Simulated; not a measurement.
Input (B3LYP-D3(BJ)/def2-TZVP):

Input:
```yaml
crystal:
  periodic: [false, false, false]
  atoms:
    - {symbol: C, position_ang: [0.01271391, 0.96429296, 0.09450453]}
    - {symbol: C, position_ang: [0.74968012, -0.36903942, 0.02506042]}
    - {symbol: C, position_ang: [-0.75912986, -0.34917026, 0.02530572]}
    - {symbol: H, position_ang: [0.01871361, 1.43221813, -0.90372881]}
    - {symbol: H, position_ang: [1.21151338, -0.75423325, -0.89420606]}
    - {symbol: H, position_ang: [1.27979107, -0.73318520, 0.91105030]}
    - {symbol: H, position_ang: [-1.29835796, -0.69923418, 0.91146945]}
    - {symbol: H, position_ang: [-1.23124509, -0.72206515, -0.89380892]}
basis:
  gaussian:
    orbitals: def2-TZVP
hamiltonian:
  xc: b3lyp
  dispersion: d3bj
total_charge: -1
phonons: {temperatures: {t_min: 298.15, t_max: 298.15, t_step: 100}}
```

Output:

```
WARN dft: RAYON_NUM_THREADS=4 ignored (pool sized by the plan → 4); use --threads N
Functional definition: B3LYP
integrals: 0.03 GiB planned
760 factors; their error is unknown
mean field: 0.38 GiB planned
mean field evaluation 1: about -3187.0975 eV, gradient 3.8e1 eV
mean field evaluation 2: about -3180.1479 eV, gradient 6.3e1 eV
mean field evaluation 4: about -3190.9534 eV, gradient 2.7e0 eV
mean field evaluation 8: about -3190.9553 eV, gradient 4.8e-2 eV
mean field evaluation 16: about -3190.9553 eV, gradient 3.4e-6 eV
mean field -3190.95525634 eV, -117.2654427635 hartree, gradient 3.1e-6 eV, S^2 0.000000; 0 other end points of the search recorded, 0 dependent functions left out
the calculation of the forces begins
reference -3190.95547176 eV, -117.2654506798 hartree; 12, 12 occupied and 111, 111 virtual orbitals, 760 factors
these checks for a lower state are left out or cut short: stability, starts, cluster_reference, orbital_swaps, neighbouring_geometries, increment
integrals: 0.03 GiB planned
760 factors; their error is unknown
mean field: 0.38 GiB planned
mean field -3190.95516588 eV, -117.2654394390 hartree, gradient 2.1e-6 eV, S^2 0.000000; 0 other end points of the search recorded, 0 dependent functions left out
the calculation of the forces begins
reference -3190.95538138 eV, -117.2654473585 hartree; 12, 12 occupied and 111, 111 virtual orbitals, 760 factors
these checks for a lower state are left out or cut short: stability, starts, cluster_reference, orbital_swaps, neighbouring_geometries, increment
integrals: 0.03 GiB planned
760 factors; their error is unknown
mean field: 0.38 GiB planned
mean field evaluation 32: about -3190.9551 eV, gradient 2.1e-6 eV
mean field -3190.95513588 eV, -117.2654383364 hartree, gradient 2.1e-6 eV, S^2 0.000000; 0 other end points of the search recorded, 0 dependent functions left out
the calculation of the forces begins
reference -3190.95535121 eV, -117.2654462496 hartree; 12, 12 occupied and 111, 111 virtual orbitals, 760 factors
these checks for a lower state are left out or cut short: stability, starts, cluster_reference, orbital_swaps, neighbouring_geometries, increment
integrals: 0.03 GiB planned
760 factors; their error is unknown
mean field: 0.38 GiB planned
mean field -3190.95518424 eV, -117.2654401136 hartree, gradient 2.1e-6 eV, S^2 0.000000; 0 other end points of the search recorded, 0 dependent functions left out
the calculation of the forces begins
reference -3190.95539960 eV, -117.2654480281 hartree; 12, 12 occupied and 111, 111 virtual orbitals, 760 factors
these checks for a lower state are left out or cut short: stability, starts, cluster_reference, orbital_swaps, neighbouring_geometries, increment
integrals: 0.03 GiB planned
760 factors; their error is unknown
mean field: 0.38 GiB planned
mean field -3190.95518821 eV, -117.2654402597 hartree, gradient 2.1e-6 eV, S^2 0.000000; 0 other end points of the search recorded, 0 dependent functions left out
the calculation of the forces begins
reference -3190.95540368 eV, -117.2654481779 hartree; 12, 12 occupied and 111, 111 virtual orbitals, 760 factors
these checks for a lower state are left out or cut short: stability, starts, cluster_reference, orbital_swaps, neighbouring_geometries, increment
integrals: 0.03 GiB planned
760 factors; their error is unknown
mean field: 0.38 GiB planned
mean field -3190.95512996 eV, -117.2654381188 hartree, gradient 2.1e-6 eV, S^2 0.000000; 0 other end points of the search recorded, 0 dependent functions left out
the calculation of the forces begins
reference -3190.95534543 eV, -117.2654460372 hartree; 12, 12 occupied and 111, 111 virtual orbitals, 760 factors
these checks for a lower state are left out or cut short: stability, starts, cluster_reference, orbital_swaps, neighbouring_geometries, increment
[...]
reference -3190.95542660 eV, -117.2654490204 hartree; 12, 12 occupied and 111, 111 virtual orbitals, 760 factors
these checks for a lower state are left out or cut short: stability, starts, cluster_reference, orbital_swaps, neighbouring_geometries, increment
integrals: 0.03 GiB planned
760 factors; their error is unknown
mean field: 0.38 GiB planned
mean field -3190.95520897 eV, -117.2654410226 hartree, gradient 2.1e-6 eV, S^2 0.000000; 0 other end points of the search recorded, 0 dependent functions left out
the calculation of the forces begins
reference -3190.95542442 eV, -117.2654489403 hartree; 12, 12 occupied and 111, 111 virtual orbitals, 760 factors
these checks for a lower state are left out or cut short: stability, starts, cluster_reference, orbital_swaps, neighbouring_geometries, increment
integrals: 0.03 GiB planned
760 factors; their error is unknown
mean field: 0.38 GiB planned
mean field -3190.95521862 eV, -117.2654413770 hartree, gradient 2.1e-6 eV, S^2 0.000000; 0 other end points of the search recorded, 0 dependent functions left out
the calculation of the forces begins
reference -3190.95543399 eV, -117.2654492919 hartree; 12, 12 occupied and 111, 111 virtual orbitals, 760 factors
these checks for a lower state are left out or cut short: stability, starts, cluster_reference, orbital_swaps, neighbouring_geometries, increment
integrals: 0.03 GiB planned
760 factors; their error is unknown
mean field: 0.38 GiB planned
mean field -3190.95524508 eV, -117.2654423497 hartree, gradient 2.1e-6 eV, S^2 0.000000; 0 other end points of the search recorded, 0 dependent functions left out
the calculation of the forces begins
reference -3190.95546055 eV, -117.2654502677 hartree; 12, 12 occupied and 111, 111 virtual orbitals, 760 factors
these checks for a lower state are left out or cut short: stability, starts, cluster_reference, orbital_swaps, neighbouring_geometries, increment
integrals: 0.03 GiB planned
760 factors; their error is unknown
mean field: 0.38 GiB planned
mean field evaluation 128: about -3190.9708 eV, gradient 3.0e-4 eV
mean field -3190.95521268 eV, -117.2654411590 hartree, gradient 2.1e-6 eV, S^2 0.000000; 0 other end points of the search recorded, 0 dependent functions left out
the calculation of the forces begins
reference -3190.95542805 eV, -117.2654490736 hartree; 12, 12 occupied and 111, 111 virtual orbitals, 760 factors
these checks for a lower state are left out or cut short: stability, starts, cluster_reference, orbital_swaps, neighbouring_geometries, increment
integrals: 0.03 GiB planned
760 factors; their error is unknown
mean field: 0.38 GiB planned
mean field -3190.95522993 eV, -117.2654417927 hartree, gradient 2.1e-6 eV, S^2 0.000000; 0 other end points of the search recorded, 0 dependent functions left out
the calculation of the forces begins
reference -3190.95544536 eV, -117.2654497097 hartree; 12, 12 occupied and 111, 111 virtual orbitals, 760 factors
these checks for a lower state are left out or cut short: stability, starts, cluster_reference, orbital_swaps, neighbouring_geometries, increment
integrals: 0.03 GiB planned
760 factors; their error is unknown
mean field: 0.38 GiB planned
mean field -3190.95524515 eV, -117.2654423522 hartree, gradient 2.1e-6 eV, S^2 0.000000; 0 other end points of the search recorded, 0 dependent functions left out
the calculation of the forces begins
reference -3190.95546055 eV, -117.2654502679 hartree; 12, 12 occupied and 111, 111 virtual orbitals, 760 factors
these checks for a lower state are left out or cut short: stability, starts, cluster_reference, orbital_swaps, neighbouring_geometries, increment
integrals: 0.03 GiB planned
760 factors; their error is unknown
mean field: 0.38 GiB planned
mean field -3190.95517679 eV, -117.2654398399 hartree, gradient 2.1e-6 eV, S^2 0.000000; 0 other end points of the search recorded, 0 dependent functions left out
the calculation of the forces begins
reference -3190.95539216 eV, -117.2654477546 hartree; 12, 12 occupied and 111, 111 virtual orbitals, 760 factors
these checks for a lower state are left out or cut short: stability, starts, cluster_reference, orbital_swaps, neighbouring_geometries, increment
integrals: 0.03 GiB planned
760 factors; their error is unknown
mean field: 0.38 GiB planned
mean field evaluation 160: about -3190.9552 eV, gradient 1.2e-6 eV
mean field -3190.95519250 eV, -117.2654404174 hartree, gradient 2.1e-6 eV, S^2 0.000000; 0 other end points of the search recorded, 0 dependent functions left out
the calculation of the forces begins
reference -3190.95540796 eV, -117.2654483354 hartree; 12, 12 occupied and 111, 111 virtual orbitals, 760 factors
these checks for a lower state are left out or cut short: stability, starts, cluster_reference, orbital_swaps, neighbouring_geometries, increment
integrals: 0.03 GiB planned
760 factors; their error is unknown
mean field: 0.38 GiB planned
mean field -3190.95524175 eV, -117.2654422271 hartree, gradient 2.1e-6 eV, S^2 0.000000; 0 other end points of the search recorded, 0 dependent functions left out
the calculation of the forces begins
reference -3190.95545715 eV, -117.2654501429 hartree; 12, 12 occupied and 111, 111 virtual orbitals, 760 factors
these checks for a lower state are left out or cut short: stability, starts, cluster_reference, orbital_swaps, neighbouring_geometries, increment
integrals: 0.03 GiB planned
760 factors; their error is unknown
mean field: 0.38 GiB planned
mean field -3190.95520793 eV, -117.2654409844 hartree, gradient 2.1e-6 eV, S^2 0.000000; 0 other end points of the search recorded, 0 dependent functions left out
the calculation of the forces begins
reference -3190.95542336 eV, -117.2654489012 hartree; 12, 12 occupied and 111, 111 virtual orbitals, 760 factors
these checks for a lower state are left out or cut short: stability, starts, cluster_reference, orbital_swaps, neighbouring_geometries, increment
integrals: 0.03 GiB planned
760 factors; their error is unknown
mean field: 0.38 GiB planned
mean field -3190.95522802 eV, -117.2654417227 hartree, gradient 2.1e-6 eV, S^2 0.000000; 0 other end points of the search recorded, 0 dependent functions left out
the calculation of the forces begins
reference -3190.95544349 eV, -117.2654496409 hartree; 12, 12 occupied and 111, 111 virtual orbitals, 760 factors
these checks for a lower state are left out or cut short: stability, starts, cluster_reference, orbital_swaps, neighbouring_geometries, increment
integrals: 0.03 GiB planned
760 factors; their error is unknown
mean field: 0.38 GiB planned
mean field -3190.95524537 eV, -117.2654423601 hartree, gradient 2.1e-6 eV, S^2 0.000000; 0 other end points of the search recorded, 0 dependent functions left out
the calculation of the forces begins
reference -3190.95546073 eV, -117.2654502746 hartree; 12, 12 occupied and 111, 111 virtual orbitals, 760 factors
these checks for a lower state are left out or cut short: stability, starts, cluster_reference, orbital_swaps, neighbouring_geometries, increment
integrals: 0.03 GiB planned
760 factors; their error is unknown
mean field: 0.38 GiB planned
mean field evaluation 192: about -3190.9548 eV, gradient 5.0e-1 eV
mean field -3190.95519662 eV, -117.2654405687 hartree, gradient 2.1e-6 eV, S^2 0.000000; 0 other end points of the search recorded, 0 dependent functions left out
the calculation of the forces begins
reference -3190.95541201 eV, -117.2654484841 hartree; 12, 12 occupied and 111, 111 virtual orbitals, 760 factors
these checks for a lower state are left out or cut short: stability, starts, cluster_reference, orbital_swaps, neighbouring_geometries, increment
integrals: 0.03 GiB planned
760 factors; their error is unknown
mean field: 0.38 GiB planned
mean field -3190.95517677 eV, -117.2654398391 hartree, gradient 2.1e-6 eV, S^2 0.000000; 0 other end points of the search recorded, 0 dependent functions left out
the calculation of the forces begins
reference -3190.95539221 eV, -117.2654477564 hartree; 12, 12 occupied and 111, 111 virtual orbitals, 760 factors
Total energy: -3191.14484625 eV, -117.2724100639 hartree
Atom 0 at     0.012714     0.964293     0.094505 Å, force     0.000000     0.000029    -0.000870 eV/Å
Atom 1 at     0.749680    -0.369039     0.025060 Å, force     0.000079     0.000631     0.000689 eV/Å
Atom 2 at    -0.759130    -0.349170     0.025306 Å, force    -0.000062     0.000633     0.000689 eV/Å
Atom 3 at     0.018714     1.432218    -0.903729 Å, force    -0.000000    -0.000003     0.000038 eV/Å
Atom 4 at     1.211513    -0.754233    -0.894206 Å, force     0.000612    -0.000084    -0.000608 eV/Å
Atom 5 at     1.279791    -0.733185     0.911050 Å, force     0.000380    -0.000574     0.000334 eV/Å
Atom 6 at    -1.298358    -0.699234     0.911469 Å, force    -0.000395    -0.000564     0.000334 eV/Å
Atom 7 at    -1.231245    -0.722065    -0.893809 Å, force    -0.000614    -0.000068    -0.000607 eV/Å
Dipole moment:    -0.008793    -0.664211    -0.285581 e Å
Vibrations: 710.06 742.79 793.65 851.82 897.34 1001.57 1009.55 1107.84 1112.69 1196.39 1201.60 1472.38 1488.59 2883.35 2929.63 2951.77 2966.81 2979.42 cm⁻¹, zero-point energy 1.754204 eV
```
